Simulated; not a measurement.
**B³⁺ in 1s1.5 2p0.5: an all-electron calculation**

What are the levels of the boron ion B3+, how large are its shells, and how does its energy divide?

The numbers are computed with a radial shooting solver on a logarithmic mesh, Libxc functionals (non-relativistic Kohn-Sham, revTPSS, spin-unpolarised, spherical densities, point nucleus), except any that are marked as measured or tabulated.

## 1. What is computed

```
element       : boron (Z = 5)
charge        : +3
electrons     : 2
configuration : 1s1.5 2p0.5
```

In the logs a row gives level, spin channel, occupation and eigenvalue; Etot, Ekin, Encl (electron-nucleus), Eh (Hartree) and Exc are energies, all in hartree; err is the last residual, it the number of iterations.

## 2. The calculation

Input:

```text
Z 5
configuration 1s1.5 2p0.5
relativity non-relativistic
functional revtpss,revtpss
spin unpolarised
nucleus point
```

Command:

```bash
python run_ks.py task.json out
```

All runs below come from this command, one after another.

Output:

```text
1s      1   1.5000          -9.37378101
2p      1   0.5000          -1.53277675
Etot -18.271616471544213
Ekin 18.23321495789017
Encl -38.42210558419622
Eh 4.143172618012062
Exc -2.225898463250229
err 8.23463072302531e-08
it 17
```

Wall time 0.05 s (1 thread of Arm Neoverse V2, shared host); peak memory 0.24 GiB.

Residual by iteration: 1.6e+00, 1.1e+00, 2.4e-02, 4.9e-03, 4.8e-04, 2.1e-05, 1.8e-05, 1.8e-05, 1.8e-05, 1.8e-05, 2.1e-05, 4.7e-06, 1.3e-05, 1.4e-06, 2.2e-06, 8.2e-08, 8.2e-08.

## 3. Shells

From the orbitals of this run (lengths in bohr):

| level | occupation | energy (eV) | <r> | outermost maximum (interpolated) | 90 % within | nodes |
| --- | --- | --- | --- | --- | --- | --- |
| 1s | 1.5 | -255.07 | 0.3155 | 0.206 | 0.564 | 0 |
| 2p | 0.5 | -41.709 | 1.330 | 1.05 | 2.15 | 0 |

The radial density on a logarithmic grid:

| r (bohr) | 4πr²ρ (e/bohr) |
| --- | --- |
| 0.0122 | 0.09101 |
| 0.0164 | 0.1578 |
| 0.0220 | 0.2695 |
| 0.0294 | 0.4456 |
| 0.0395 | 0.7282 |
| 0.0531 | 1.150 |
| 0.0709 | 1.715 |
| 0.0953 | 2.436 |
| 0.128 | 3.189 |
| 0.171 | 3.739 |
| 0.230 | 3.830 |
| 0.309 | 3.267 |
| 0.412 | 2.247 |
| 0.554 | 1.207 |
| 0.744 | 0.6044 |
| 0.993 | 0.4116 |
| 1.33 | 0.3242 |
| 1.79 | 0.1879 |
| 2.39 | 0.06544 |
| 3.22 | 0.01055 |
| 4.33 | 0.0006082 |

Electron localisation function: r (bohr), ELF and a bar.

```
   0.0101  1.00 ##############################
   0.0135  1.00 ##############################
   0.0180  1.00 ##############################
   0.0243  1.00 ##############################
   0.0326  1.00 ##############################
   0.0435  1.00 ##############################
   0.0585  1.00 ##############################
   0.0786  1.00 ##############################
    0.105  1.00 ##############################
    0.141  1.00 ##############################
    0.190  1.00 ##############################
    0.253  1.00 ##############################
    0.340  0.99 ##############################
    0.457  0.80 ########################
    0.609  0.16 #####
    0.819  0.03 #
     1.10  0.04 #
     1.47  0.07 ##
     1.98  0.05 #
     2.66  0.01 
     3.54  0.00
```

Radial Coulomb (F) and exchange (G) integrals, eV:

| integral | shells | value |
| --- | --- | --- |
| F0 | 2p, 2p | 18.611 |
| F2 | 2p, 2p | 8.859 |
| F0 | 2p, 1s | 25.473 |
| G1 | 2p, 1s | 3.760 |
| F0 | 1s, 1s | 81.165 |

X-ray form factor f at sin θ/λ (1/Å): 0.05: 1.98, 0.15: 1.82, 0.25: 1.61, 0.4: 1.34, 0.6: 1.08, 1: 0.68, 1.5: 0.35.

## 4. What came out

| quantity | value |
| --- | --- |
| total energy | -18.27162 hartree |
| exchange-correlation share of it | 12.18 % |
| −T/E | 0.9979 |
| highest occupied level | 2p, -41.709 eV |
| most extended occupied level | 2p, <r> = 1.33 bohr |
| radius at density 0.001 e/bohr³ | 2.36 bohr |
| maxima of the radial density | 1 |

**Reading.** The radial density shows 1 maxima for 2 occupied principal shells; where shells overlap, one shows as a shoulder or not at all. The ratio −T/E is 0.9979; for a non-relativistic Coulomb system it is 1 up to the kinetic part of correlation. This is not the tabulated ground configuration, so its levels and sizes aren't those of the ground state, and no measured value stands beside it.
